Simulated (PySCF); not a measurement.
Gas-phase reaction: 2 CH3SiF3 + 3 C2H6 + C2H2 (acetylene) → 2 (CH3)3SiF + 4 CH2F

Computed with PySCF and rigid-rotor harmonic-oscillator thermochemistry at 1 bar. † marks an energy on the PBE0/def2-TZVP geometry and frequencies; other levels use their own. MP2 freezes the core. 6-31G* has spherical d functions here. Open shells (unrestricted): CH2F (multiplicity 2); the rest are closed-shell singlets. B3LYP is the form with VWN-RPA correlation. CH2F: computed as isolated molecules; such fragments, hydroxides, amides, oligomers or adducts are transient or little studied in the gas. MP2 isn't extrapolated to the basis-set limit; its ΔH°(298 K) is 1280.0 kJ in def2-SVP and 1352.5 kJ in def2-TZVPP. The harmonic model lacks anharmonicity and excited electronic states, which grow with temperature; levels with a mode under 35 cm⁻¹ are left out. Internal rotation in CH3SiF3, C2H6, (CH3)3SiF is treated as a harmonic vibration of one conformer, which makes the entropy rough.

ΔH° and ΔS° at 298 K: B3LYP/6-31G* 1232 kJ, 131 J/K; HF/def2-TZVP† 1122 kJ, 136 J/K; MP2/def2-TZVPP† 1353 kJ, 136 J/K; ωB97M-V/def2-TZVP† 1270 kJ, 136 J/K.

Problem. With the heat capacities included, give log10 K (1 bar) at 500, 800, 1000, 1400, 2000 K from B3LYP/6-31G*, HF/def2-TZVP†, MP2/def2-TZVPP†, ωB97M-V/def2-TZVP†.

Solution. 
```
T (K)  B3LYP/6-31G*  HF/def2-TZVP†  MP2/def2-TZVPP†  ωB97M-V/def2-TZVP†
-----  ------------  -------------  ---------------  ------------------
500          -121.6         -109.9           -134.0              -125.3
800           -73.0          -65.5            -80.5               -75.2
1000          -56.7          -50.7            -62.7               -58.4
1400          -38.1          -33.6            -42.2               -39.1
2000          -24.1          -20.8            -26.8               -24.7
```
